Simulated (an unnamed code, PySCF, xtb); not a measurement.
Complex: HF (SMILES F) (first 2 atoms) with HF (SMILES F); geometry from B3LYP-D3(BJ)/def2-TZVP.
(charge 0, multiplicity 1):
```
atom    x (Å)    y (Å)    z (Å)
----  -------  -------  -------
F     -0.0019  -0.0457   0.2412
H     -0.5306  -0.7020  -0.1468
F     -0.1421  -0.3361   2.9375
H      0.0030  -0.1143   2.0442
```

Monomers are frozen at their geometry in the pair; levels with a basis set take the counterpoise correction.

Cores are frozen in the correlated methods. CBS: X⁻³ extrapolation of the correlation energy, Hartree–Fock from the larger set. Rows in 6-31G* carry no dispersion term and start afresh at each structure (6-31G* with six Cartesian d functions).

Run with the unnamed code with Gaussian orbitals; PySCF for 6-31G* rows, the dispersion terms; xtb for the GFN methods. Values without a source in brackets are computed.

```
level                              interaction energy (kcal/mol)
---------------------------------  -----------------------------
GFN-FF                                                     -4.60
HF/6-31G*                                                  -4.62
r2SCAN/def2-TZVPPD                                         -5.06
B3LYP-D3(BJ)/def2-TZVPPD                                   -4.82
CAM-B3LYP-D4/def2-TZVPPD                                   -5.35
MP2/CBS(aug-cc-pVTZ, aug-cc-pVQZ)                          -4.56
SCS-MP2/aug-cc-pVQZ                                        -4.10
CCSD/aug-cc-pVQZ                                               ?
CCSD(T)/aug-cc-pVQZ                                        -4.59
```

Task: Complete the blanks.

Result: 
- CCSD/aug-cc-pVQZ, interaction energy (kcal/mol): -4.43
